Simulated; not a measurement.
Input file:

```yaml
crystal:
  periodic: [false, false, false]
  atoms:
    - {symbol: Ta, position_ang: [0.000000, 0.000000, 0.000000]}
    - {symbol: Ta, position_ang: [0.000000, 0.000000, 2.421800]}
basis:
  gaussian: {orbitals: def2-SVP}
magnetization: {spin_polarized: false, initial_magnetization: 4}
correlation: {method: ccsd_t, electrons: outside_noble_gas}
scf: {omitted_lower_state_checks: [cluster_reference]}
```

```sh
$ dft run in.yaml --threads 1 --pin off --events-out ev --progress --plain --max-ram 2393MiB
```

(1) Roughly how long does this take on 1 thread of Arm Neoverse V2, shared host, and how much host memory?

```
these checks for a lower state are left out or cut short: cluster_reference
634 factors; integrals over basis functions are off by at most 8.6e-4 eV
mean field evaluation 1: about -3058.5159 eV, gradient 2.0e1 eV
mean field evaluation 2: about -3058.5091 eV, gradient 2.0e1 eV
mean field evaluation 4: about -3059.5146 eV, gradient 1.6e0 eV
mean field evaluation 8: about -3059.5327 eV, gradient 2.0e-1 eV
mean field evaluation 16: about -3059.5346 eV, gradient 2.2e-3 eV
mean field evaluation 32: about -3061.2255 eV, gradient 2.0e-1 eV
mean field evaluation 64: about -3059.1131 eV, gradient 1.1e-1 eV
mean field evaluation 96: about -3060.6262 eV, gradient 5.2e-1 eV
mean field evaluation 128: about -3061.0840 eV, gradient 7.9e-2 eV
mean field evaluation 160: about -3060.7355 eV, gradient 3.7e-1 eV
...
mean field -3061.22964074 eV, -112.4981143210 hartree, gradient 3.0e-6 eV, S^2 6.000000; 39 other end points of the search recorded, 0 dependent functions left out
8 core orbitals not correlated: weight in the atoms' cores, before any rotation towards them, 0.999 or more for the frozen orbitals, at most 0.001 for the correlated occupied ones
reference -3061.22964074 eV, -112.4981143210 hartree; 7, 3 occupied and 49, 53 virtual orbitals, 634 factors
second order -7.25054800 eV of doubles, -0.04432904 eV of singles
...
cycle  17  -7.13994904 eV  change   -8.8e-5 eV  update   1.0e-4
cycle  18  -7.13994505 eV  change    4.0e-6 eV  update   5.9e-5
cycle  19  -7.13993885 eV  change    6.2e-6 eV  update   3.5e-5
cycle  20  -7.13990201 eV  change    3.7e-5 eV  update   2.4e-5
cycle  21  -7.13987912 eV  change    2.3e-5 eV  update   1.3e-5
cycle  22  -7.13988627 eV  change   -7.1e-6 eV  update   8.7e-6
cycle  23  -7.13989467 eV  change   -8.4e-6 eV  update   6.4e-6
cycle  24  -7.13990063 eV  change   -6.0e-6 eV  update   3.9e-6
cycle  25  -7.13990815 eV  change   -7.5e-6 eV  update   2.5e-6
cycle  26  -7.13990744 eV  change    7.2e-7 eV  update   1.4e-6
perturbative correction -0.63931688 eV, -0.0234944620 hartree
WARN: in the space of 10 natural orbitals, full CI finds another state of this spin 0.499 eV below this run's state, or below the method's energy where it doesn't find this run's state
WARN: the results are in doubt because among natural orbitals full CI differs from the method by -0.102 eV
Total energy: -3069.00886505 eV, -112.7839955418 hartree
In doubt: among natural orbitals full CI differs from the method by -0.102 eV
Checks for a lower state left out: cluster_reference
```

The T1 diagnostic is 0.155. The program found a lower state of this spin, so this energy isn't the lowest state's.

Answers

(1) 19 s wall and 0.2 GiB.
